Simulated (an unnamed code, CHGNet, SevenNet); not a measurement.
**1T (CdI2-type) TaSe2 (undistorted form, which takes a superstructure on cooling): properties by level of theory**

```
level (code)            equilibrium lattice constant a (Å)  lattice parameter c (Å)
----------------------  ----------------------------------  -----------------------
CHGNet 0.3.0                                         3.507               (withheld)
SevenNet-0                                      (withheld)                    6.654
LDA (unnamed code)                                    (withheld)                    6.102
PBEsol-D3(BJ) (unnamed code)                               3.380                    5.952
PBE0 (unnamed code)                                        3.479                    6.824
```

Task: Complete the blanks.

Result: 
- CHGNet 0.3.0, lattice parameter c (Å): 6.772
- SevenNet-0, equilibrium lattice constant a (Å): 3.490
- LDA (unnamed code), equilibrium lattice constant a (Å): 3.404

Caveats: LDA has no dispersion term either, though it tends to give short spacings of layers, chains or molecules (LDA); the cell comes from a level without a dispersion term, which matters for the spacing of layers, chains or molecules (PBE0); the relaxation could not lower the start's symmetry, so the cell can be a saddle point above a distorted one (CHGNet 0.3.0, SevenNet-0, LDA, PBEsol-D3(BJ), PBE0). The unnamed code's density-functional and Hartree–Fock values are scalar-relativistic unless marked +SOC, with PAW data made under PBE.

Computed values are for the static lattice.
